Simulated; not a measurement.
## Nudged elastic band run: B₂H₂O

Input:

```yaml
crystal:
  periodic: [false, false, false]
  atoms:
    - { symbol: B, position_ang: [-0.723397, -0.148459, -0.353624] }
    - { symbol: B, position_ang: [0.640548, 0.479453, 0.173829] }
    - { symbol: O, position_ang: [0.214386, -0.856486, 0.465241] }
    - { symbol: H, position_ang: [-1.753413, -0.514194, -0.795342] }
    - { symbol: H, position_ang: [1.621876, 1.039686, 0.509896] }
basis:
  gaussian: { orbitals: "6-31G" }
hamiltonian:
  xc: b3lyp
  dispersion: d4
neb:
  order_check: false
  images: 7
  f_tol: 0.03
  max_iterations: 60
  final_atoms:
    - { symbol: B, position_ang: [-0.29287352, 0.11360626, -0.21228383] }
    - { symbol: B, position_ang: [-0.40300469, 1.75389475, -0.92583208] }
    - { symbol: O, position_ang: [0.84280341, -0.1225245, 0.52967823] }
    - { symbol: H, position_ang: [-1.12161042, -0.75064157, -0.34183154] }
    - { symbol: H, position_ang: [0.97468523, -0.99433494, 0.95026921] }
  initial_path:
    images:
      - { positions_ang: [[-0.723397, -0.148459, -0.353624], [0.640548, 0.479453, 0.173829], [0.214386, -0.856486, 0.465241], [-1.753413, -0.514194, -0.795342], [1.621876, 1.039686, 0.509896]] }
      - { positions_ang: [[-0.71327309, -0.12706364, -0.35636341], [0.60525658, 0.57608382, 0.11496003], [0.2610499, -0.74866465, 0.4487262], [-1.71710936, -0.56148193, -0.75570408], [1.56407597, 0.8611264, 0.54838126]] }
      - { positions_ang: [[-0.70314919, -0.10566828, -0.35910282], [0.56996515, 0.67271463, 0.05609106], [0.3077138, -0.64084329, 0.4322114], [-1.68080571, -0.60876986, -0.71606616], [1.50627595, 0.6825668, 0.58686652]] }
      - { positions_ang: [[-0.69302528, -0.08427292, -0.36184223], [0.53467373, 0.76934545, -0.0027779], [0.3543777, -0.53302194, 0.41569659], [-1.64450207, -0.65605779, -0.67642824], [1.44847592, 0.5040072, 0.62535178]] }
      - { positions_ang: [[-0.68290138, -0.06287756, -0.36458164], [0.4993823, 0.86597626, -0.06164687], [0.4010416, -0.42520058, 0.39918179], [-1.60819843, -0.70334572, -0.63679032], [1.3906759, 0.3254476, 0.66383704]] }
      - { positions_ang: [[-0.58539441, -0.01875661, -0.32650719], [0.27378556, 1.08795588, -0.27769317], [0.51148205, -0.34953156, 0.4318059], [-1.48655143, -0.71516968, -0.56305063], [1.28667823, -0.00449803, 0.73544509]] }
      - { positions_ang: [[-0.48788745, 0.02536435, -0.28843273], [0.04818881, 1.3099355, -0.49373948], [0.6219225, -0.27386254, 0.46443001], [-1.36490443, -0.72699364, -0.48931093], [1.18268056, -0.33444367, 0.80705313]] }
      - { positions_ang: [[-0.39038049, 0.0694853, -0.25035828], [-0.17740794, 1.53191513, -0.70978578], [0.73236296, -0.19819352, 0.49705412], [-1.24325742, -0.73881761, -0.41557123], [1.0786829, -0.6643893, 0.87866117]] }
      - { positions_ang: [[-0.29287352, 0.11360626, -0.21228383], [-0.40300469, 1.75389475, -0.92583208], [0.84280341, -0.1225245, 0.52967823], [-1.12161042, -0.75064157, -0.34183154], [0.97468523, -0.99433494, 0.95026921]] }
```

Command:

```bash
$ dft run input.yaml --threads 1 --pin off --max-ram 2048MiB --backend cpu --events-out ev --progress --plain --runs-dir out
```

Output, in part (warnings, iteration lines, the closing report on the highest movable image, with atoms numbered from 0):

```
NEB end point (image 0): max|allowed force component| = 3.295e-3 eV/Å (the criterion of neb.relax_end_points is 1.000e-2)
NEB end point (image 8): max|allowed force component| = 2.110e-3 eV/Å (the criterion of neb.relax_end_points is 1.000e-2)
NEB iter   1: max|band force component| = 4.275e1 eV/Å  barrier→ = 10.8562 eV  barrier← = 7.5728 eV  Δτ_max = 0.1992 Å  (283 SCF iters)
NEB iter   2: max|band force component| = 5.799e0 eV/Å  barrier→ = 5.1691 eV  barrier← = 1.8857 eV  Δτ_max = 0.1941 Å  (195 SCF iters)
NEB iter   3: max|band force component| = 3.780e0 eV/Å  barrier→ = 4.3532 eV  barrier← = 1.0698 eV  Δτ_max = 0.1957 Å  (195 SCF iters)
NEB iter   4: max|band force component| = 7.238e0 eV/Å  barrier→ = 4.2419 eV  barrier← = 0.9585 eV  Δτ_max = 0.1012 Å  (199 SCF iters)
NEB iter   5: max|band force component| = 1.841e0 eV/Å  barrier→ = 3.8988 eV  barrier← = 0.6154 eV  Δτ_max = 0.1954 Å  (188 SCF iters)
NEB iter   6: max|band force component| = 1.459e0 eV/Å  barrier→ = 3.9205 eV  barrier← = 0.6371 eV  Δτ_max = 0.0708 Å  (192 SCF iters)
NEB iter   7: max|band force component| = 3.077e-1 eV/Å  barrier→ = 3.9077 eV  barrier← = 0.6243 eV  CI = image 6  Δτ_max = 0.1753 Å  (181 SCF iters)
NEB iter   8: max|band force component| = 2.652e-1 eV/Å  barrier→ = 3.8704 eV  barrier← = 0.5870 eV  CI = image 6  Δτ_max = 0.1002 Å  (193 SCF iters)
NEB iter   9: max|band force component| = 1.699e-1 eV/Å  barrier→ = 3.8626 eV  barrier← = 0.5792 eV  CI = image 6  Δτ_max = 0.1906 Å  (188 SCF iters)
NEB iter  10: max|band force component| = 1.356e0 eV/Å  barrier→ = 3.8697 eV  barrier← = 0.5863 eV  CI = image 3  Δτ_max = 0.0981 Å  (183 SCF iters)
NEB iter  11: max|band force component| = 8.503e-1 eV/Å  barrier→ = 3.8012 eV  barrier← = 0.5178 eV  CI = image 6  Δτ_max = 0.1266 Å  (193 SCF iters)
NEB iter  12: max|band force component| = 1.768e-1 eV/Å  barrier→ = 3.8615 eV  barrier← = 0.5781 eV  CI = image 6  Δτ_max = 0.0142 Å  (191 SCF iters)
NEB iter  13: max|band force component| = 9.400e-2 eV/Å  barrier→ = 3.8616 eV  barrier← = 0.5782 eV  CI = image 6  Δτ_max = 0.0041 Å  (159 SCF iters)
NEB iter  14: max|band force component| = 1.522e-2 eV/Å  barrier→ = 3.8615 eV  barrier← = 0.5782 eV  CI = image 6  Δτ_max = 0.0000 Å  (319 SCF iters)
Total energy: -3426.97465941 eV, -125.9389958465 hartree
Atom 0 at    -0.401724     0.048341    -0.248298 Å, force     0.000663     0.002651    -0.000179 eV/Å
Atom 1 at    -0.245806     1.745104    -0.827823 Å, force    -0.000299    -0.001035     0.000301 eV/Å
Atom 2 at     0.628918    -0.412658     0.496553 Å, force     0.012761    -0.008014     0.009569 eV/Å
Atom 3 at    -1.329390    -0.691581    -0.472892 Å, force    -0.000256    -0.000193    -0.000017 eV/Å
Atom 4 at     1.348003    -0.689206     1.052460 Å, force    -0.012867     0.006591    -0.009674 eV/Å
Dipole moment:     0.291787    -0.498036     0.382727 e Å
```

It converged. The profile has 2 maxima (images 3, 6) with wells between them (image 5): this band takes more than one step, which may be the mechanism or a detour left from its start path. Neighbouring images differ by up to 1.8 eV, so the band resolves the path poorly. A vibrational analysis at the climbing image gives one clearly imaginary mode, 892i cm⁻¹, and a faint second one (30i cm⁻¹) that may be numerical noise or a soft torsion: probably a first-order saddle point. The orbitals stay closed-shell, which can raise the energy where a bond breaks towards radicals; this wasn't checked here. Limits of this set-up: no polarisation functions.

Final band (atoms are numbered from 1 in the order of the input):

```json
{"image": "0", "path coordinate (Å)": "0.00", "energy (eV)": "0.00", "B2–O3 (Å)": "1.43", "B2–H5 (Å)": "1.18", "O3–H5 (Å)": "2.36"}
{"image": "1", "path coordinate (Å)": "0.53", "energy (eV)": "0.96", "B2–O3 (Å)": "1.57", "B2–H5 (Å)": "1.15", "O3–H5 (Å)": "1.94"}
{"image": "2", "path coordinate (Å)": "1.05", "energy (eV)": "2.81", "B2–O3 (Å)": "1.90", "B2–H5 (Å)": "1.28", "O3–H5 (Å)": "1.54"}
{"image": "3", "path coordinate (Å)": "1.58", "energy (eV)": "3.60", "B2–O3 (Å)": "2.11", "B2–H5 (Å)": "1.75", "O3–H5 (Å)": "1.05"}
{"image": "4", "path coordinate (Å)": "2.11", "energy (eV)": "3.39", "B2–O3 (Å)": "2.51", "B2–H5 (Å)": "2.43", "O3–H5 (Å)": "0.99"}
{"image": "5", "path coordinate (Å)": "2.63", "energy (eV)": "3.35", "B2–O3 (Å)": "2.85", "B2–H5 (Å)": "3.05", "O3–H5 (Å)": "0.97"}
{"image": "6", "path coordinate (Å)": "3.16", "energy (eV)": "3.86", "B2–O3 (Å)": "2.68", "B2–H5 (Å)": "3.46", "O3–H5 (Å)": "0.95"}
{"image": "7", "path coordinate (Å)": "3.54", "energy (eV)": "3.46", "B2–O3 (Å)": "2.53", "B2–H5 (Å)": "3.50", "O3–H5 (Å)": "0.97"}
{"image": "8", "path coordinate (Å)": "3.92", "energy (eV)": "3.28", "B2–O3 (Å)": "2.68", "B2–H5 (Å)": "3.60", "O3–H5 (Å)": "0.98"}
```

Time of the run: 2.7 min on 1 thread of Intel(R) Xeon(R) Processor @ 2.50GHz (Skylake/Cascade Lake), with other jobs on the host, peak memory 0.097 GiB.
